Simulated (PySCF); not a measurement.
# NH3: NMR shifts at several levels of theory, part 2 of 2

PySCF 2.14.0. Atoms count from 0. Earlier steps stand in the parts before.

### Step 8. Shielding tensors: BP86/6-31++G**

What the job is given:

```
{"job": {"kind": "nmr", "xc": "BP86", "basis": "6-31++G**", "pop": false}, "charge": 0, "multiplicity": 1}
N      0.005567     0.002694     0.269341
H      0.924501    -0.196064    -0.106804
H     -0.630350    -0.700539    -0.086466
H     -0.289484     0.898682    -0.098925
```

Level: GIAO BP86/6-31++G** NMR shielding, non-relativistic, gas phase.

Log:

```text
coarse grid: 2928 points
cycle   1  E = -56.5308131522  dE = -5.279e-02  |g| = 4.520e-01  |ddm| = 1.380e+00
cycle   2  E = -56.4036981291  dE =  1.271e-01  |g| = 8.560e-01  |ddm| = 9.263e-01
cycle   3  E = -56.5776684640  dE = -1.740e-01  |g| = 2.471e-02  |ddm| = 6.122e-01
cycle   4  E = -56.5778285162  dE = -1.601e-04  |g| = 5.121e-03  |ddm| = 3.506e-02
cycle   5  E = -56.5778341120  dE = -5.596e-06  |g| = 9.043e-04  |ddm| = 9.093e-03
final grid: 27112 points
cycle   6  E = -56.5637109909  dE = -6.963e-06  |g| = 4.933e-03  |ddm| = 7.946e-03
cycle   7  E = -56.5636982927  dE =  1.270e-05  |g| = 8.970e-03  |ddm| = 8.428e-03
cycle   8  E = -56.5637161750  dE = -1.788e-05  |g| = 1.884e-04  |ddm| = 5.603e-03
cycle   9  E = -56.5637161829  dE = -7.927e-09  |g| = 1.360e-05  |ddm| = 2.895e-04
cycle  10  E = -56.5637161829  dE = -4.532e-11  |g| = 1.215e-06  |ddm| = 1.915e-05
converged SCF energy = -56.5637161829

GIAO shielding tensors (ppm)
atom      isotropic    diamagn.    paramagn.     s11        s22        s33       span
  0 N      271.199     318.810     -47.611    240.539    286.519    286.537     45.998
  1 H       31.826      30.709       1.117     26.358     27.125     41.995     15.636
  2 H       31.823      30.709       1.114     26.356     27.121     41.990     15.634
  3 H       31.823      30.708       1.115     26.357     27.122     41.991     15.634
```

Wall time 0.4 s (1 thread, shared host).

This run: δ N0 0.0, H1 0.00 ppm (means over like atoms).

### Step 9. NMR shieldings: OPBE/6-31++G**

What the job is given:

```
{"job": {"kind": "nmr", "xc": "OPBE", "basis": "6-31++G**", "pop": false}, "charge": 0, "multiplicity": 1}
N      0.005567     0.002694     0.269341
H      0.924501    -0.196064    -0.106804
H     -0.630350    -0.700539    -0.086466
H     -0.289484     0.898682    -0.098925
```

With the program's defaults for keys left out, this is: GIAO OPBE/6-31++G** NMR shielding, non-relativistic, gas phase.

Log:

```text
coarse grid: 2928 points
cycle   1  E = -56.5146102226  dE = -6.539e-02  |g| = 4.403e-01  |ddm| = 1.382e+00
cycle   2  E = -56.3968259022  dE =  1.178e-01  |g| = 8.146e-01  |ddm| = 9.305e-01
cycle   3  E = -56.5597280641  dE = -1.629e-01  |g| = 2.344e-02  |ddm| = 6.224e-01
cycle   4  E = -56.5598631668  dE = -1.351e-04  |g| = 5.384e-03  |ddm| = 3.329e-02
cycle   5  E = -56.5598695321  dE = -6.365e-06  |g| = 6.163e-04  |ddm| = 9.269e-03
final grid: 27112 points
cycle   6  E = -56.5417979896  dE = -1.417e-05  |g| = 8.027e-03  |ddm| = 1.280e-02
cycle   7  E = -56.5417696213  dE =  2.837e-05  |g| = 1.375e-02  |ddm| = 1.389e-02
cycle   8  E = -56.5418122926  dE = -4.267e-05  |g| = 3.458e-04  |ddm| = 9.040e-03
cycle   9  E = -56.5418123199  dE = -2.735e-08  |g| = 1.605e-05  |ddm| = 5.709e-04
cycle  10  E = -56.5418123200  dE = -7.255e-11  |g| = 2.380e-06  |ddm| = 2.730e-05
converged SCF energy = -56.5418123200

GIAO shielding tensors (ppm)
atom      isotropic    diamagn.    paramagn.     s11        s22        s33       span
  0 N      272.770     318.827     -46.057    241.360    288.466    288.484     47.123
  1 H       31.842      30.751       1.090     26.343     27.056     42.126     15.784
  2 H       31.838      30.751       1.087     26.341     27.052     42.122     15.781
  3 H       31.839      30.751       1.089     26.341     27.053     42.123     15.782
```

Run time: 0.4 s. Hardware: 1 thread, shared host.

In short: δ N0 0.0, H1 0.00 ppm (means over like atoms).

### Step 10. Shielding tensors: KT2/6-31++G**

What the job is given:

```
{"job": {"kind": "nmr", "xc": "KT2", "basis": "6-31++G**", "pop": false}, "charge": 0, "multiplicity": 1}
N      0.005567     0.002694     0.269341
H      0.924501    -0.196064    -0.106804
H     -0.630350    -0.700539    -0.086466
H     -0.289484     0.898682    -0.098925
```

With the program's defaults for keys left out, this is: GIAO KT2/6-31++G** NMR shielding, non-relativistic, gas phase.

Log:

```text
coarse grid: 2928 points
cycle   1  E = -57.3858605019  dE = -5.385e-02  |g| = 4.383e-01  |ddm| = 1.381e+00
cycle   2  E = -57.2769449468  dE =  1.089e-01  |g| = 7.939e-01  |ddm| = 9.013e-01
cycle   3  E = -57.4312520682  dE = -1.543e-01  |g| = 2.015e-02  |ddm| = 5.878e-01
cycle   4  E = -57.4313661493  dE = -1.141e-04  |g| = 4.581e-03  |ddm| = 2.959e-02
cycle   5  E = -57.4313706370  dE = -4.488e-06  |g| = 8.329e-04  |ddm| = 7.919e-03
final grid: 27112 points
cycle   6  E = -57.4114257445  dE = -2.985e-05  |g| = 3.509e-03  |ddm| = 1.259e-02
cycle   7  E = -57.4114203607  dE =  5.384e-06  |g| = 5.981e-03  |ddm| = 6.503e-03
cycle   8  E = -57.4114285049  dE = -8.144e-06  |g| = 2.116e-04  |ddm| = 4.031e-03
cycle   9  E = -57.4114285151  dE = -1.015e-08  |g| = 1.072e-05  |ddm| = 3.088e-04
cycle  10  E = -57.4114285151  dE = -2.764e-11  |g| = 1.495e-06  |ddm| = 1.954e-05
converged SCF energy = -57.4114285151

GIAO shielding tensors (ppm)
atom      isotropic    diamagn.    paramagn.     s11        s22        s33       span
  0 N      271.712     319.362     -47.649    242.545    286.288    286.305     43.761
  1 H       31.850      30.804       1.046     26.372     27.147     42.031     15.660
  2 H       31.847      30.804       1.043     26.369     27.143     42.027     15.657
  3 H       31.847      30.803       1.044     26.370     27.144     42.028     15.658
```

Wall time 0.4 s (1 thread, shared host).

Key values: δ N0 0.0, H1 -0.04 ppm (means over like atoms).

### Step 11. NMR shieldings: KT3/6-31++G**

What the job is given:

```
{"job": {"kind": "nmr", "xc": "KT3", "basis": "6-31++G**", "pop": false}, "charge": 0, "multiplicity": 1}
N      0.005567     0.002694     0.269341
H      0.924501    -0.196064    -0.106804
H     -0.630350    -0.700539    -0.086466
H     -0.289484     0.898682    -0.098925
```

Level: GIAO KT3/6-31++G** NMR shielding, non-relativistic, gas phase.

Log:

```text
coarse grid: 2928 points
cycle   1  E = -57.3396235375  dE = -5.578e-02  |g| = 4.557e-01  |ddm| = 1.387e+00
cycle   2  E = -57.2075625250  dE =  1.321e-01  |g| = 8.478e-01  |ddm| = 9.754e-01
cycle   3  E = -57.3885678256  dE = -1.810e-01  |g| = 2.243e-02  |ddm| = 6.571e-01
cycle   4  E = -57.3887084060  dE = -1.406e-04  |g| = 4.901e-03  |ddm| = 2.874e-02
cycle   5  E = -57.3887137792  dE = -5.373e-06  |g| = 6.919e-04  |ddm| = 8.350e-03
final grid: 27112 points
cycle   6  E = -57.3686832403  dE = -3.085e-05  |g| = 1.657e-03  |ddm| = 1.234e-02
cycle   7  E = -57.3686826861  dE =  5.542e-07  |g| = 2.254e-03  |ddm| = 3.133e-03
cycle   8  E = -57.3686838216  dE = -1.135e-06  |g| = 3.939e-04  |ddm| = 1.701e-03
cycle   9  E = -57.3686838577  dE = -3.616e-08  |g| = 9.113e-06  |ddm| = 4.430e-04
cycle  10  E = -57.3686838578  dE = -2.095e-11  |g| = 2.039e-06  |ddm| = 2.227e-05
converged SCF energy = -57.3686838578

GIAO shielding tensors (ppm)
atom      isotropic    diamagn.    paramagn.     s11        s22        s33       span
  0 N      269.099     318.929     -49.830    239.164    284.058    284.076     44.912
  1 H       31.946      30.914       1.033     26.539     27.348     41.952     15.413
  2 H       31.943      30.914       1.029     26.537     27.344     41.947     15.410
  3 H       31.944      30.913       1.031     26.538     27.345     41.949     15.411
```

Run time: 0.4 s. Hardware: 1 thread, shared host.

In short: δ N0 0.0, H1 0.04 ppm (means over like atoms).

### Step 12. Nuclear shieldings: B97-D/6-31++G**

What the job is given:

```
{"job": {"kind": "nmr", "xc": "B97-D", "basis": "6-31++G**", "pop": false}, "charge": 0, "multiplicity": 1}
N      0.005567     0.002694     0.269341
H      0.924501    -0.196064    -0.106804
H     -0.630350    -0.700539    -0.086466
H     -0.289484     0.898682    -0.098925
```

With the program's defaults for keys left out, this is: GIAO B97-D/6-31++G** NMR shielding, non-relativistic, gas phase.

Log:

```text
coarse grid: 2928 points
cycle   1  E = -56.4987514647  dE = -5.534e-02  |g| = 4.491e-01  |ddm| = 1.385e+00
cycle   2  E = -56.3754193618  dE =  1.233e-01  |g| = 8.396e-01  |ddm| = 9.323e-01
cycle   3  E = -56.5455048047  dE = -1.701e-01  |g| = 2.416e-02  |ddm| = 6.187e-01
cycle   4  E = -56.5456526492  dE = -1.478e-04  |g| = 5.025e-03  |ddm| = 3.239e-02
cycle   5  E = -56.5456581674  dE = -5.518e-06  |g| = 6.565e-04  |ddm| = 9.180e-03
final grid: 27112 points
cycle   6  E = -56.5301167409  dE = -1.015e-05  |g| = 2.244e-03  |ddm| = 8.147e-03
cycle   7  E = -56.5301146230  dE =  2.118e-06  |g| = 3.797e-03  |ddm| = 4.213e-03
cycle   8  E = -56.5301178389  dE = -3.216e-06  |g| = 2.148e-04  |ddm| = 2.585e-03
cycle   9  E = -56.5301178493  dE = -1.038e-08  |g| = 9.821e-06  |ddm| = 2.780e-04
cycle  10  E = -56.5301178493  dE = -2.430e-11  |g| = 1.419e-06  |ddm| = 2.025e-05
converged SCF energy = -56.5301178493

GIAO shielding tensors (ppm)
atom      isotropic    diamagn.    paramagn.     s11        s22        s33       span
  0 N      269.391     318.677     -49.286    238.476    284.839    284.857     46.381
  1 H       31.902      30.794       1.108     26.484     27.292     41.931     15.447
  2 H       31.899      30.794       1.105     26.482     27.289     41.927     15.445
  3 H       31.900      30.793       1.106     26.483     27.289     41.928     15.445
```

Wall time 0.4 s (1 thread, shared host).

Key values: δ N0 0.0, H1 0.10 ppm (means over like atoms).

### Step 13. Nuclear shieldings: B3LYP/6-31++G**

What the job is given:

```
{"job": {"kind": "nmr", "xc": "B3LYP", "basis": "6-31++G**", "pop": false}, "charge": 0, "multiplicity": 1}
N      0.005567     0.002694     0.269341
H      0.924501    -0.196064    -0.106804
H     -0.630350    -0.700539    -0.086466
H     -0.289484     0.898682    -0.098925
```

Method: GIAO B3LYP/6-31++G** NMR shielding, non-relativistic, gas phase.

Log:

```text
coarse grid: 2928 points
cycle   1  E = -56.5416016933  dE = -7.733e-02  |g| = 3.889e-01  |ddm| = 1.372e+00
cycle   2  E = -56.4995897915  dE =  4.201e-02  |g| = 5.783e-01  |ddm| = 6.968e-01
cycle   3  E = -56.5761211125  dE = -7.653e-02  |g| = 2.002e-02  |ddm| = 3.976e-01
cycle   4  E = -56.5762158292  dE = -9.472e-05  |g| = 2.381e-03  |ddm| = 2.670e-02
cycle   5  E = -56.5762169252  dE = -1.096e-06  |g| = 4.273e-04  |ddm| = 2.779e-03
final grid: 27112 points
cycle   6  E = -56.5659885691  dE = -2.965e-06  |g| = 4.062e-03  |ddm| = 5.545e-03
cycle   7  E = -56.5659842040  dE =  4.365e-06  |g| = 6.082e-03  |ddm| = 6.205e-03
cycle   8  E = -56.5659922432  dE = -8.039e-06  |g| = 6.097e-05  |ddm| = 3.681e-03
cycle   9  E = -56.5659922441  dE = -8.787e-10  |g| = 1.666e-05  |ddm| = 6.941e-05
converged SCF energy = -56.5659922441

GIAO shielding tensors (ppm)
atom      isotropic    diamagn.    paramagn.     s11        s22        s33       span
  0 N      269.963     318.535     -48.573    240.255    284.807    284.826     44.571
  1 H       31.772      30.672       1.100     26.250     27.073     41.994     15.744
  2 H       31.769      30.673       1.096     26.248     27.069     41.989     15.741
  3 H       31.770      30.672       1.098     26.249     27.070     41.991     15.742
```

It took 0.3 s on 1 thread, shared host.

In short: δ N0 0.0, H1 0.20 ppm (means over like atoms).

### Step 14. Comparing the runs: NMR shifts

Isotropic shieldings (ppm), means over like atoms, with basis size and wall time:

| run | H1 | N0 | functions | time |
| --- | --- | --- | --- | --- |
| X3LYP/6-311G** | 32.44 | 273.8 | 36 | 0.4 s |
| PW91/6-311G** | 32.49 | 274.6 | 36 | 0.4 s |
| HF/6-31++G** | 31.67 | 272.4 | 36 | 0.1 s |
| LDA/6-31++G** | 31.41 | 277.5 | 36 | 0.3 s |
| PBE/6-31++G** | 31.78 | 272.0 | 36 | 0.4 s |
| BLYP/6-31++G** | 31.86 | 269.0 | 36 | 0.4 s |
| BP86/6-31++G** | 31.82 | 271.2 | 36 | 0.4 s |
| OPBE/6-31++G** | 31.84 | 272.8 | 36 | 0.4 s |
| KT2/6-31++G** | 31.85 | 271.7 | 36 | 0.4 s |
| KT3/6-31++G** | 31.94 | 269.1 | 36 | 0.4 s |
| B97-D/6-31++G** | 31.90 | 269.4 | 36 | 0.4 s |
| B3LYP/6-31++G** | 31.77 | 270.0 | 36 | 0.3 s |

### Step 15. What came out

What follows sums up all 2 parts.

```
                                                               quantity               value
1H shifts against TMS (X3LYP/6-311G**, means over atoms taken as alike)           -0.21 ppm
                                       shieldings of N (X3LYP/6-311G**)        N0 273.8 ppm
                                           range of the shielding of N0  269.0 to 277.5 ppm
```

Single values in the summary come from the first run of each kind that ended normally (X3LYP/6-311G**), which need not be the best level. At X3LYP/6-311G**: Shielding is most anisotropic at N0 (span 65 ppm, paramagnetic term -40 ppm). In ppm, N0 moves most: its shielding spreads over 8.5 ppm, from 269.0 (BLYP/6-31++G**) to 277.5 (LDA/6-31++G**).
